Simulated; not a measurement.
Frontier orbitals of C₂H₄ClFO, SMILES `OC(Cl)CF`.

Cartesian coordinates in Å:
```
O -0.326 1.258 -0.899
C -0.378 0.509 0.245
Cl 0.609 1.252 1.577
C 0.085 -0.913 0.026
F 1.325 -0.896 -0.578
H 0.546 1.138 -1.295
H -1.404 0.521 0.612
H 0.155 -1.460 0.967
H -0.613 -1.410 -0.655
```

The species carries charge 0 and has multiplicity 1. The geometry is a stationary point of PBE0-D4/def2-TZVP. It is one conformer, not always the lowest. Basis def2-TZVPP.

Orbital energies of one run (eV). Highest occupied ones, from the top: -9.97, -10.08, -10.71, -11.94, -12.54, -13.47, -14.69, -15.10, -16.60, -16.83, -17.38, -20.27, -23.50, -26.26. Empty: 1.74, 1.78, 2.24, 3.19, 3.43, 3.77.

Which functional gave them?
A. revPBE
B. B3LYP
C. BHLYP
D. r2SCAN

C. HOMO energies: BHLYP -9.97, revPBE -7.05, r2SCAN -7.47, B3LYP -8.36 eV.

B3LYP here is the variant with VWN-RPA as its local correlation; programs differ in this.

Wall times of runs on this molecule (9 atoms): PBE0-D4/def2-TZVPP single point, 1.6 s; PBE0-D4/def2-TZVP relaxation, 16 s; PBE0-D4/def2-TZVP vibrational analysis, 72 s. They ran on 4 threads of Intel Xeon Platinum 8581C. The hosts were shared, so the times are rough. The program was a development build.
